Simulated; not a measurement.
## VRe: from a trial structure to a relaxed crystal

Theory: DFT PBE, scalar-relativistic, plane waves, PAW. Cutoff 420 eV, Γ-centred k mesh, Gaussian smearing, no spin polarisation in the final step.

VRe was placed on the CoSn structure type (P6/mmm, No. 191), with V in place of Co, Re in place of Sn, at a guessed volume.

```
CELL_PARAMETERS angstrom
4.90037 0.00000 0.00000
-2.45019 4.24385 0.00000
0.00000 0.00000 3.95371
ATOMIC_POSITIONS crystal
V 0.50000 0.00000 0.00000
V 0.50000 0.50000 0.00000
V 0.00000 0.50000 0.00000
Re 0.00000 0.00000 0.00000
Re 0.33333 0.66667 0.50000
Re 0.66667 0.33333 0.50000
```

Cell and atoms relax at zero pressure; the relaxation can't lower the symmetry of the start. After a coarse first stage the cell is made exact in the group found at 0.06 Å.

The zero of energy is the elements' standard structures at the same level; no fitted shifts are applied.

(1) What does it relax into?

(2) What are its volume, energy, density and gap?

## Answers

(1) It keeps P6/mmm (No. 191). The result has the CoSn (V on Co sites) structure. Conventional cell: a = 5.131 Å, c = 4.242 Å. V has 4 V at 2.57 Å and 6 Re at 2.57–2.59 Å; around Re on Wyckoff site a (1 atom of the primitive cell) lie 6 V at 2.57 Å; around Re on Wyckoff site d (2 atoms of the primitive cell) lie 6 V at 2.59 Å and 3 Re at 2.96 Å.

```
V Re
1.0
     5.13147    0.00000    0.00000
    -2.56574    4.44399    0.00000
     0.00000    0.00000    4.24169
V Re
3 3
Direct
  0.50000 0.00000 0.00000
  0.50000 0.50000 0.00000
  0.00000 0.50000 0.00000
  0.00000 0.00000 0.00000
  0.33333 0.66667 0.50000
  0.66667 0.33333 0.50000
```

(2) The volume per atom is 16.12 Å³ and the density is 12.21 g/cm³. The energy over the elements is 0.74 eV/atom. The gap on the 12×12×10 mesh is 0 eV (a metal).

The final run used a 12×12×10 mesh on its 6-atom cell and 0.10 eV smearing. For metals, differences of a few meV/atom aren't resolved. Spin–orbit coupling is left out. Symmetry constrained the relaxation, so the result can be a saddle point.

Cost: 3 runs of about 1.7 core-minutes in all, on Intel Xeon 6975P-C (Granite Rapids) (shared hosts).